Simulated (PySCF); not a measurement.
# C4H11P: core ionisation energies

C4H11P.
Z-matrix (Å and degrees, PBE0-D3(BJ)/def2-SVP geometry), rows numbered from 1:
```
C 
C   1  1.5217
P   2  1.8630  1  112.45
C   3  1.8631  2  100.06  1   169.32
C   4  1.5217  3  112.47  2  -169.37
H   1  1.1012  2  111.41  3    57.36
H   1  1.1010  2  111.26  3   177.60
H   1  1.1017  2  111.42  3   -62.55
H   2  1.1028  1  110.92  3   124.05
H   2  1.1034  1  110.10  3  -118.25
H   3  1.4323  2   96.82  1    71.10
H   4  1.1035  3  106.24  2    70.13
H   4  1.1028  3  110.30  2   -44.99
H   5  1.1011  4  111.42  3   -57.51
H   5  1.1017  4  111.42  3    62.41
H   5  1.1011  4  111.25  3  -177.75
```

Method used: delta-SCF UKS SCAN, pcX-2 on the ionised atom, pcseg-1 elsewhere, spin-free X2C in PySCF. Vertical ΔSCF values, vacuum level as zero.

**Question.** Give the core binding energies atom by atom.

**Answer.** 
```
atom(s)     bonded to    level  binding energy (eV)  2p1/2 (eV)  above the level's lowest (eV)  count
  C1/C5     C and 3 H     C 1s               290.64           –                          +0.22      2
  C2/C4  C, 2 H and P     C 1s               290.42           –                           0.00      2
     P3     2 C and H  P 2p3/2               135.90      136.79                           0.00      1
     P3     2 C and H     P 1s              2149.45           –                           0.00      1
```

The 2 C 1s values lie within 0.22 eV of each other; Gaussian lines of 0.5 eV full width would blend them into one maximum.

**Question.** Which photon energy gives electrons from C 1s of C1/C5 a kinetic energy of 50 eV, and what is their de Broglie wavelength?

**Answer.** hν = 290.64 + 50 = 340.64 eV, recoil neglected; λ = 12.264 Å/√(E/eV) = 1.73 Å.

**Question.** Which effective nuclear charge Zeff reproduces each element's mean 1s value in the hydrogen-like formula E = 13.606 eV × Zeff²?

**Answer.** C (Z = 6): mean 290.5 eV, Zeff = 4.62, Z − Zeff = 1.38; P (Z = 15): mean 2149.5 eV, Zeff = 12.57, Z − Zeff = 2.43. Means run over the listed sites, weighted by atom count.

The first atom of each set that the bonding makes equivalent was ionised and stands for the set. For 2p shells one spin-free hole was relaxed; a mean-field spin–orbit operator and the ground-state splitting of the three 2p orbitals were then diagonalised within the shell. The shell's mean is (2 × 2p3/2 + 2p1/2)/3, and the degeneracies 2j + 1 give areas of 2:1. 2p1/2 minus 2p3/2 (ligand field included): P 0.90 eV. The structure is a single PBE0-D3(BJ)/def2-SVP conformer in the gas phase; no vibrational or solvent corrections.

Time and hardware: the PySCF run behind this (16 atoms in its input) took 27 s (wall time) on one thread of Arm Neoverse V1, with a peak memory of 0.63 GiB. The host was shared, so the time is rough.
